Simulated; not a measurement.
I need a ranking of conformers of C4H9NO, SMILES CC(=O)CCN. Use the program through its Python package. Settings (for the species named): B3LYP, cc-pVDZ basis, multiplicity 1, D3BJ dispersion.

`c4h9no.py`:
```python
"""Rank force-field conformers of C4H9NO by single points."""

import dft as az
from rdkit import Chem
from rdkit.Chem import AllChem

BASIS_SET = "cc-pVDZ"
FUNCTIONAL = "b3lyp"
VDW = "d3bj"

rd = Chem.AddHs(Chem.MolFromSmiles("CC(=O)CCN"))
ids = list(AllChem.EmbedMultipleConfs(rd, numConfs=20, randomSeed=639, pruneRmsThresh=0.4))
field = [energy for _, energy in AllChem.MMFFOptimizeMoleculeConfs(rd)]
distinct = {round(e, 2): i for i, e in zip(ids, field)}
chosen = sorted(distinct.items())[:3]
found = []
for force_field, index in chosen:
    c4h9no = az.Crystal.molecule()
    for atom, xyz in zip(rd.GetAtoms(), rd.GetConformer(index).GetPositions()):
        c4h9no = c4h9no.atom(atom.GetSymbol(), xyz.round(5).tolist())
    calculation = c4h9no.calculation().basis(gaussian=BASIS_SET).functional(FUNCTIONAL, dispersion=VDW)
    found.append(calculation.run(threads=1, backend="cpu").report["free_energy_ev"])
print("conformer   MMFF (kcal/mol)   this level (kcal/mol)")
for (force_field, index), e in zip(chosen, found):
    print(f"{index:9d} {force_field - chosen[0][0]:17.2f} {23.060548 * (e - min(found)):17.3f}")
```

`python c4h9no.py` gives:
```text
conformer   MMFF (kcal/mol)   this level (kcal/mol)
        2              0.00             2.029
        3              2.73             0.000
        6              2.75             2.940
```

The conformers keep their force-field geometries. b3lyp holds the VWN-RPA fit, as in Gaussian; the form of ORCA and Turbomole is b3lyp5. Timing: 18 s on 1 thread of Arm Neoverse V1, with other jobs on the host, peak memory 0.4 GiB.
